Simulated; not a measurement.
The input, for the program:

```yaml
crystal:
  periodic: [false, false, false]
  atoms:
    - {symbol: B, position_ang: [0.000000, -0.236061, 1.539227]}
    - {symbol: Si, position_ang: [0.000000, -0.158097, -0.920379]}
    - {symbol: C, position_ang: [0.000000, 0.690375, 0.535463]}
    - {symbol: H, position_ang: [0.000000, -1.289340, 2.755568]}
basis:
  gaussian: {orbitals: cc-pVDZ}
correlation: {method: fic_mrcisd_q, electrons: outside_noble_gas, active_space: {window: {electrons: 2, orbitals: 2}}}
```

```sh
$ dft run in.yaml --threads 2 --pin off --events-out ev --progress --plain --max-ram 16896MiB --backend cuda --devices 0, --max-vram 18GiB
```

**Question.** Roughly how long does this take on 2 threads of AMD EPYC 7R13 with a shared H100 80 GB, shared host, and how much host memory?

**Answer.** 14 s wall and 0.84 GiB.

```
493 factors; integrals over basis functions are off by at most 1.2e-3 eV
mean field evaluation 1: about -9572.6404 eV, gradient 3.3e1 eV
mean field evaluation 2: about -9572.6445 eV, gradient 3.3e1 eV
mean field evaluation 4: about -9575.9198 eV, gradient 3.2e0 eV
mean field evaluation 8: about -9575.9812 eV, gradient 2.2e-4 eV
mean field -9575.98120574 eV, -351.9108184776 hartree, gradient 9.2e-7 eV, S^2 0.000000; 0 other end points of the search recorded, 0 dependent functions left out
reference -9575.98120574 eV, -351.9108184776 hartree; 13, 13 occupied and 38, 38 virtual orbitals, 493 factors
state -9576.66050020 eV, -351.9357820887 hartree
contracted CI cycle   1: correlation 0.00000000 eV, 0.0000000000 hartree, residual 2.09e1 eV
contracted CI cycle   2: correlation -6.70597954 eV, -0.2464402027 hartree, residual 3.83e0 eV
contracted CI cycle   3: correlation -6.99205340 eV, -0.2569532230 hartree, residual 9.58e-1 eV
contracted CI cycle   4: correlation -7.01065872 eV, -0.2576369560 hartree, residual 2.73e-1 eV
contracted CI cycle   5: correlation -7.01229542 eV, -0.2576971038 hartree, residual 9.78e-2 eV
contracted CI cycle   6: correlation -7.01249791 eV, -0.2577045449 hartree, residual 3.26e-2 eV
...
state -9576.66050020 eV, -351.9357820887 hartree; corrected -9584.67269492 eV, -352.2302248138 hartree
state -9576.56528599 eV, -351.9322830311 hartree
...
state -9576.56528599 eV, -351.9322830311 hartree; corrected -9584.69456950 eV, -352.2310286900 hartree
state -9576.56528599 eV, -351.9322830311 hartree; corrected -9584.69456950 eV, -352.2310286900 hartree
state -9576.37417128 eV, -351.9252596949 hartree
contracted CI cycle   1: correlation 0.00000000 eV, 0.0000000000 hartree, residual 2.13e1 eV
contracted CI cycle   2: correlation -6.87991618 eV, -0.2528322562 hartree, residual 3.83e0 eV
contracted CI cycle   3: correlation -7.18488172 eV, -0.2640395331 hartree, residual 1.12e0 eV
contracted CI cycle   4: correlation -7.21219162 eV, -0.2650431533 hartree, residual 3.76e-1 eV
contracted CI cycle   5: correlation -7.21563706 eV, -0.2651697709 hartree, residual 1.47e-1 eV
contracted CI cycle   6: correlation -7.21615577 eV, -0.2651888333 hartree, residual 5.39e-2 eV
contracted CI cycle   7: correlation -7.21622701 eV, -0.2651914514 hartree, residual 1.83e-2 eV
contracted CI cycle   8: correlation -7.21623430 eV, -0.2651917193 hartree, residual 6.22e-3 eV
contracted CI cycle   9: correlation -7.21623520 eV, -0.2651917522 hartree, residual 2.13e-3 eV
contracted CI cycle  10: correlation -7.21623530 eV, -0.2651917560 hartree, residual 7.33e-4 eV
state -9576.37417128 eV, -351.9252596949 hartree; corrected -9584.64387405 eV, -352.2291656662 hartree
state -9576.56528599 eV, -351.9322830311 hartree; corrected -9584.69456950 eV, -352.2310286900 hartree
WARN: the results are in doubt because another end's mean lies 0.095 eV lower, and its corrected mean 0.022 eV higher
Total energy: -9584.69456950 eV, -352.2310286900 hartree
In doubt: another end's mean lies 0.095 eV lower, and its corrected mean 0.022 eV higher
```

Natural occupations: 1.9358 0.0642.
